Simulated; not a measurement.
Input for the program: SC-NEVPT2 on CASSCF(8,8)/cc-pVTZ on C2, a point of a bond scan (R = 1.247 Å).

Input:
```yaml
crystal:
  periodic: [false, false, false]
  atoms:
    - {symbol: C, position_ang: [-0.00000000, -0.00000000, -0.62354277]}
    - {symbol: C, position_ang: [0.00000000, 0.00000000, 0.62354277]}
basis:
  gaussian:
    orbitals: cc-pVTZ
    pivot_positions_ang: [[-0.00000000, -0.00000000, -0.62354277], [0.00000000, 0.00000000, 0.62354277]]
magnetization: {spin_polarized: false}
correlation: {method: sc_nevpt2, electrons: outside_noble_gas, active_space: {window: {electrons: 8, orbitals: 8}}}
output: {orbitals: {seedname: ./end}}
```

The head of its log:

```
WARN dft: RAYON_NUM_THREADS=1 ignored (pool sized by the plan → 1); use --threads N
Functional definition: HF
integrals: 0.01 GiB planned
415 factors; integrals over basis functions are off by at most 4.1e-4 eV
mean field: 0.06 GiB planned
mean field evaluation 1: about -2051.5954 eV, gradient 8.5e0 eV
mean field evaluation 2: about -2051.5965 eV, gradient 8.5e0 eV
mean field evaluation 4: about -2051.7751 eV, gradient 5.5e-1 eV
mean field evaluation 8: about -2051.7765 eV, gradient 1.8e-6 eV
mean field evaluation 16: about -2052.7787 eV, gradient 1.4e-1 eV
mean field evaluation 32: about -2052.7761 eV, gradient 8.4e-1 eV
mean field evaluation 64: about -2052.7790 eV, gradient 6.1e-1 eV
mean field -2052.77861042 eV, -75.4382225096 hartree, gradient 4.3e-6 eV, S^2 0.000000; 9 other end points of the search recorded, 0 dependent functions left out; unrestricted orbitals would lower it
reference -2052.77861042 eV, -75.4382225096 hartree; 6, 6 occupied and 54, 54 virtual orbitals, 415 factors
```

Problem. Give the final energy of this run.

Solution. -75.7559 hartree.
